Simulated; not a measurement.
**Molecular dynamics of C₃H₅**

The input (input.yaml):

```yaml
crystal:
  periodic: [false, false, false]
  atoms:
    - { symbol: C, position_ang: [-0.868609, -0.094552, -0.028922] }
    - { symbol: C, position_ang: [0.294966, 0.824691, 0.096099] }
    - { symbol: C, position_ang: [0.525948, -0.667928, 0.064079] }
    - { symbol: H, position_ang: [-1.679002, -0.194572, -0.754826] }
    - { symbol: H, position_ang: [0.667183, 1.65959, -0.502414] }
    - { symbol: H, position_ang: [-0.649452, 0.69311, 0.996134] }
    - { symbol: H, position_ang: [0.866658, -1.220134, 0.948459] }
    - { symbol: H, position_ang: [0.934508, -1.057304, -0.874407] }
magnetization:
  spin_polarized: true
  initial_magnetization: 1
basis:
  gaussian: { orbitals: STO-3G }
hamiltonian:
  xc: pbe0
  dispersion: d4
md:
  timestep: 0.5
  n_steps: 200
  ensemble: nve
  temperature: 300.0
  initial_velocities: maxwell_boltzmann
  seed: 9717
```

Command:

```bash
$ dft run input.yaml --threads 1 --pin off --max-ram 2048MiB --backend cpu --events-out ev --progress --plain --runs-dir out
```

It starts at the highest image of a converged band. Of that band: Neighbouring images differ by up to 1.6 eV, so the band resolves the path poorly. A vibrational analysis at the climbing image gives one clearly imaginary mode, 2656i cm⁻¹: a first-order saddle point.

Output, in part (step lines, the closing report, with atoms numbered from 0):

```
md step     0: t =     0.00 fs  T =   300.0 K  F+E_penalty+E_count = -3144.13964951 eV  E_kin = 0.232668 eV  conserved = -3143.90698151 eV  (24 SCF iters)
md step     1: t =     0.50 fs  T =   291.6 K  F+E_penalty+E_count = -3144.13288976 eV  E_kin = 0.226134 eV  conserved = -3143.90675562 eV  (29 SCF iters)
md step     2: t =     1.00 fs  T =   270.4 K  F+E_penalty+E_count = -3144.11595369 eV  E_kin = 0.209750 eV  conserved = -3143.90620407 eV  (29 SCF iters)
md step     3: t =     1.50 fs  T =   247.4 K  F+E_penalty+E_count = -3144.09741916 eV  E_kin = 0.191905 eV  conserved = -3143.90551405 eV  (28 SCF iters)
md step     4: t =     2.00 fs  T =   236.3 K  F+E_penalty+E_count = -3144.08811898 eV  E_kin = 0.183236 eV  conserved = -3143.90488332 eV  (29 SCF iters)
md step     5: t =     2.50 fs  T =   249.7 K  F+E_penalty+E_count = -3144.09808802 eV  E_kin = 0.193652 eV  conserved = -3143.90443561 eV  (29 SCF iters)
md step     6: t =     3.00 fs  T =   297.2 K  F+E_penalty+E_count = -3144.13468137 eV  E_kin = 0.230510 eV  conserved = -3143.90417125 eV  (28 SCF iters)
md step     7: t =     3.50 fs  T =   385.0 K  F+E_penalty+E_count = -3144.20260943 eV  E_kin = 0.298605 eV  conserved = -3143.90400437 eV  (28 SCF iters)
[... lines left out ...]
Total energy: -3145.93557782 eV, -115.6110000933 hartree
Atom 0 at    -0.817820     0.042674     0.086017 Å, force    -3.224687    -4.517717    -3.364132 eV/Å
Atom 1 at     0.279817     0.819076     0.055503 Å, force     7.614930     1.586224     0.552877 eV/Å
Atom 2 at     0.539692    -0.718599     0.024795 Å, force    -0.866548     2.023369     1.240777 eV/Å
Atom 3 at    -1.393513     0.002948    -0.823865 Å, force    -0.205181    -0.038916    -1.512406 eV/Å
Atom 4 at     0.808352     1.526328    -0.591021 Å, force    -0.896066     0.462578    -0.037961 eV/Å
Atom 5 at    -1.551935    -0.229278     0.738142 Å, force    -2.038514    -0.071081     4.051944 eV/Å
Atom 6 at     0.934194    -1.145161     0.996326 Å, force    -0.660729     0.261929    -1.435682 eV/Å
Atom 7 at     0.754354    -1.238608    -0.924387 Å, force     0.276794     0.293615     0.504583 eV/Å
Dipole moment:    -0.060967    -0.011627    -0.089366 e Å
```

The steps, from the saved trajectory:

```json
{"time (fs)": "0.0", "T (K)": "300", "potential energy less start (eV)": "0.000", "conserved less start (meV/atom)": "0.00"}
{"time (fs)": "3.0", "T (K)": "297", "potential energy less start (eV)": "0.005", "conserved less start (meV/atom)": "0.35"}
{"time (fs)": "6.0", "T (K)": "1556", "potential energy less start (eV)": "-0.973", "conserved less start (meV/atom)": "0.20"}
{"time (fs)": "9.0", "T (K)": "3585", "potential energy less start (eV)": "-2.556", "conserved less start (meV/atom)": "-1.07"}
{"time (fs)": "12.0", "T (K)": "2622", "potential energy less start (eV)": "-1.801", "conserved less start (meV/atom)": "0.01"}
{"time (fs)": "15.0", "T (K)": "2089", "potential energy less start (eV)": "-1.388", "conserved less start (meV/atom)": "-0.12"}
{"time (fs)": "18.0", "T (K)": "1424", "potential energy less start (eV)": "-0.877", "conserved less start (meV/atom)": "-0.60"}
{"time (fs)": "21.0", "T (K)": "1275", "potential energy less start (eV)": "-0.764", "conserved less start (meV/atom)": "-0.92"}
{"time (fs)": "24.0", "T (K)": "1377", "potential energy less start (eV)": "-0.834", "conserved less start (meV/atom)": "0.22"}
{"time (fs)": "27.0", "T (K)": "3109", "potential energy less start (eV)": "-2.186", "conserved less start (meV/atom)": "-0.90"}
{"time (fs)": "30.0", "T (K)": "3124", "potential energy less start (eV)": "-2.195", "conserved less start (meV/atom)": "-0.65"}
{"time (fs)": "33.0", "T (K)": "1734", "potential energy less start (eV)": "-1.111", "conserved less start (meV/atom)": "0.20"}
{"time (fs)": "36.0", "T (K)": "1697", "potential energy less start (eV)": "-1.086", "conserved less start (meV/atom)": "-0.23"}
{"time (fs)": "39.0", "T (K)": "1734", "potential energy less start (eV)": "-1.107", "conserved less start (meV/atom)": "0.70"}
{"time (fs)": "42.0", "T (K)": "2427", "potential energy less start (eV)": "-1.654", "conserved less start (meV/atom)": "-0.56"}
{"time (fs)": "45.0", "T (K)": "1768", "potential energy less start (eV)": "-1.137", "conserved less start (meV/atom)": "0.23"}
{"time (fs)": "48.0", "T (K)": "2489", "potential energy less start (eV)": "-1.706", "conserved less start (meV/atom)": "-1.04"}
{"time (fs)": "51.0", "T (K)": "2395", "potential energy less start (eV)": "-1.631", "conserved less start (meV/atom)": "-0.73"}
{"time (fs)": "54.0", "T (K)": "1951", "potential energy less start (eV)": "-1.280", "conserved less start (meV/atom)": "0.03"}
{"time (fs)": "57.0", "T (K)": "2048", "potential energy less start (eV)": "-1.360", "conserved less start (meV/atom)": "-0.56"}
{"time (fs)": "60.0", "T (K)": "1824", "potential energy less start (eV)": "-1.179", "conserved less start (meV/atom)": "0.31"}
{"time (fs)": "63.0", "T (K)": "2209", "potential energy less start (eV)": "-1.482", "conserved less start (meV/atom)": "-0.22"}
{"time (fs)": "66.0", "T (K)": "2521", "potential energy less start (eV)": "-1.724", "conserved less start (meV/atom)": "-0.14"}
{"time (fs)": "69.0", "T (K)": "2688", "potential energy less start (eV)": "-1.853", "conserved less start (meV/atom)": "-0.10"}
{"time (fs)": "72.0", "T (K)": "1915", "potential energy less start (eV)": "-1.255", "conserved less start (meV/atom)": "-0.32"}
{"time (fs)": "75.0", "T (K)": "807", "potential energy less start (eV)": "-0.390", "conserved less start (meV/atom)": "0.35"}
{"time (fs)": "78.0", "T (K)": "1860", "potential energy less start (eV)": "-1.214", "conserved less start (meV/atom)": "-0.50"}
{"time (fs)": "81.0", "T (K)": "3238", "potential energy less start (eV)": "-2.286", "conserved less start (meV/atom)": "-0.95"}
{"time (fs)": "84.0", "T (K)": "2773", "potential energy less start (eV)": "-1.919", "conserved less start (meV/atom)": "-0.12"}
{"time (fs)": "87.0", "T (K)": "2231", "potential energy less start (eV)": "-1.501", "conserved less start (meV/atom)": "-0.43"}
{"time (fs)": "90.0", "T (K)": "1588", "potential energy less start (eV)": "-1.002", "conserved less start (meV/atom)": "-0.35"}
{"time (fs)": "93.0", "T (K)": "1691", "potential energy less start (eV)": "-1.082", "conserved less start (meV/atom)": "-0.39"}
{"time (fs)": "96.0", "T (K)": "2187", "potential energy less start (eV)": "-1.465", "conserved less start (meV/atom)": "-0.21"}
{"time (fs)": "99.0", "T (K)": "2493", "potential energy less start (eV)": "-1.702", "conserved less start (meV/atom)": "-0.06"}
```

All steps were run. The conserved energy stayed within 1.2 meV per atom of its start (net change -0.51 meV per atom), so the integration is sound. The system heated up, since it started high on the potential surface and ran downhill. A run of 0.1 ps of so small a system gives no equilibrium averages. Limits of this set-up: minimal basis.

The step under study would form C1–H6 and break C2–H6. These pairs go: C1–H6 1.31 → 1.02 Å, C2–H6 1.31 → 2.22 Å. In the last frame they stand as after the step (other bonds may differ from the relaxed reactants and products). It ends as one piece, C3H5. Pairs count as bonded within 1.25 times the sum of covalent radii (0.12 Å more for H–H).

Last frame:

```xyz
8
Properties=species:S:1:pos:R:3
C -0.818 0.043 0.086
C 0.280 0.819 0.056
C 0.540 -0.719 0.025
H -1.393 0.003 -0.824
H 0.808 1.526 -0.591
H -1.552 -0.229 0.738
H 0.934 -1.145 0.996
H 0.754 -1.239 -0.924
```

The run took 6.3 min on 1 thread of Arm Neoverse N1, on a shared host, peak memory 0.17 GiB.
